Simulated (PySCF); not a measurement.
Gas-phase reaction: CH2CHF + CH3CHF2 → CHF3 + C3H6 (propylene)

Energies from PySCF, thermal terms from the rigid-rotor harmonic-oscillator model, ideal gas at 1 bar. † marks an energy on the PBE0/def2-TZVP geometry and frequencies; other levels use their own. MP2 freezes the core. 6-31G* has spherical d functions here. All species are closed-shell singlets. B3LYP is the form with VWN-RPA correlation. MP2 isn't extrapolated to the basis-set limit.

```csv
level,"ΔH°(298 K), kJ"
B3LYP/6-31G*,[?]
B3LYP/def2-TZVP†,-25
HF/6-31G*,-43
HF/def2-TZVP†,-36
MP2/def2-SVP†,-47
PBE/def2-SVP,[?]
PBE/def2-TZVP†,-26
PBE0/def2-QZVP†,-29
PBE0/def2-SVP†,[?]
PBE0/def2-TZVP,[?]
LDA/def2-TZVP†,-29
```

Question: What belongs in the gaps?

Answer: 
- B3LYP/6-31G*, ΔH°(298 K), kJ: -32
- PBE/def2-SVP, ΔH°(298 K), kJ: -33
- PBE0/def2-SVP†, ΔH°(298 K), kJ: -37
- PBE0/def2-TZVP, ΔH°(298 K), kJ: -30
